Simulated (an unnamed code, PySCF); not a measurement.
Dimer: CH4 (SMILES C) (first 5 atoms) with C2H4 (SMILES C=C); geometry from B3LYP-D3(BJ)/def2-TZVP.
(charge 0, multiplicity 1):
```xyz
11

C     -0.02385     0.00879    -0.10416
H     -0.36699     1.00581    -0.37762
H      0.89607     0.08771     0.47345
H     -0.78793    -0.48644     0.49343
H      0.16272    -0.57005    -1.00766
C      0.23866    -0.63170     3.72224
C     -0.19825     0.61677     3.65190
H      0.41552    -1.12096     4.67249
H      0.43768    -1.21528     2.83176
H     -0.37437     1.10457     2.70118
H     -0.39739     1.20132     4.54201
```

Basis-set superposition error: the interaction energy with monomers in their own basis, and in the dimer's basis (counterpoise).

Run with the unnamed code (Gaussian orbitals); PySCF for 6-31G* rows, M06-2X. Each number belongs to the level named beside it.

| level | uncorrected (kcal/mol) | counterpoise (kcal/mol) | difference |
|---|---|---|---|
| HF/aug-cc-pVDZ | 0.29 | 0.53 | 0.24 |
| SVWN5/def2-TZVPPD | -1.57 | -1.52 | 0.06 |
| B97M-V/def2-TZVPPD | -0.78 | -0.74 | 0.04 |
| B3LYP/6-31G* | 0.01 | 0.38 | 0.37 |
| M06-2X/def2-TZVPPD | -0.78 | -0.74 | 0.04 |
| CAM-B3LYP/def2-TZVPPD | -0.14 | -0.10 | 0.04 |
| wB97M-V/def2-TZVPPD | -0.79 | -0.75 | 0.05 |
| MP2/6-31G* | -0.46 | 0.02 | 0.48 |
| CCSD/aug-cc-pVDZ | -1.18 | -0.51 | 0.67 |
| CCSD(T)/aug-cc-pVDZ | -1.38 | -0.67 | 0.71 |

The error is largest for CCSD(T)/aug-cc-pVDZ (0.71 kcal/mol) and smallest for B97M-V/def2-TZVPPD (0.04 kcal/mol).

The unnamed code is a program for electronic structure.
